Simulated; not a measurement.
Rock-salt RbBr, treated with LC-ωPBE (plane waves, PAW).

Input file:

Input:
```yaml
crystal:
  lattice:
    - [0.0, 3.4755255495, 3.4755255495]
    - [3.4755255495, 0.0, 3.4755255495]
    - [3.4755255495, 3.4755255495, 0.0]
  atoms:
    - { symbol: Rb, position: [0.0, 0.0, 0.0] }
    - { symbol: Br, position: [0.5, 0.5, 0.5] }
basis:
  ecutwfc: 460
  ecutrho_ratio: 4
  xc_grid: 2
kpoints:
  mp_grid: { grid: [6, 6, 6] }
hamiltonian:
  xc: lc_wpbe
  dispersion: none
  pseudopotentials: { kind: paw }
scf:
  occupations: { method: fermi_dirac, width: 0.01 }
  convergence: { dr2_threshold: 0.0000000002 }
output:
  forces: true
  stress: true
  eigenvalues: true
```

Output (set-up and result lines):

```
WARN output.stress: scf.exx.energy_threshold = 1e-6 eV is looser than the 2e-8 eV advised for a stress under a hybrid functional (1e-8 eV for each atom of the …
Crystal: 2 atoms, lattice volume = 83.964 Å³
Basis set: ecut = 460 eV, 1893 PW (Γ), exchange–correlation on 72×72×72 points (8 copies of the dense FFT grid, shifted against one another)
Bands: 12, of which v1, the nominal top of the filled ones, is band 8 counted from 1 (7 counted from 0)
Symmetry: 48 space group operations
Space group: Fm-3m (ITA 225), of the structure as read, at distance tolerance 4.4e-5 Å
k-points: 16 of 216
SCF iter   1: F=—  HF=-6054.069296 eV  |F-HF|=—  |Δ(HF+E_count)|=         —  Δρ=2.56e-4  dr2=8.38e-5
SCF iter   2: F=-6054.069399 eV  HF=-6054.069377 eV  |F-HF|=2.20e-5  |Δ(HF+E_count)|=   8.09e-5  Δρ=1.14e-4  dr2=5.65e-6
Crystal: 2 atoms, lattice volume = 83.964 Å³
Initial density: handed on by an earlier stage of this run
Functional: x = pbe(κ = 0.804, μ = 0.2195149727645171) + 1 (exact − pbe) at long range (ω = 0.7558904498503081 Å⁻¹), c = pbe(β = 0.06672455060314922)
  ...
Crystal: 2 atoms, lattice volume = 83.964 Å³
SCF iter   5: F=—  HF=-6056.078153 eV  |F-HF|=—  |Δ(HF+E_count)|=   1.14e-8  Δρ=5.41e-7  dr2=2.52e-10
SCF iter   6: F=-6056.078153 eV  HF=-6056.078153 eV  |F-HF|=1.36e-11  |Δ(HF+E_count)|=  3.38e-10  Δρ=9.37e-8  dr2=1.70e-11
SCF 3 converged in 6 iterations: F = -6056.078153 eV  dr2 = 1.70e-11
Free energy (F): -6056.078154 eV
Internal energy: -6056.078154 eV  (E = F + TS)
E sigma→0 (E₀):  -6056.078154 eV
Fermi energy:    2.290224 eV
--- Stress (GPa, compression-positive) ---
        0.000485      -0.000000      -0.000000
        0.000000       0.000485      -0.000000
        0.000000       0.000000       0.000485
  P = ⅓ Tr σ = 0.0005 GPa (0.005 kbar)
```

The PAW data were made under PBE.
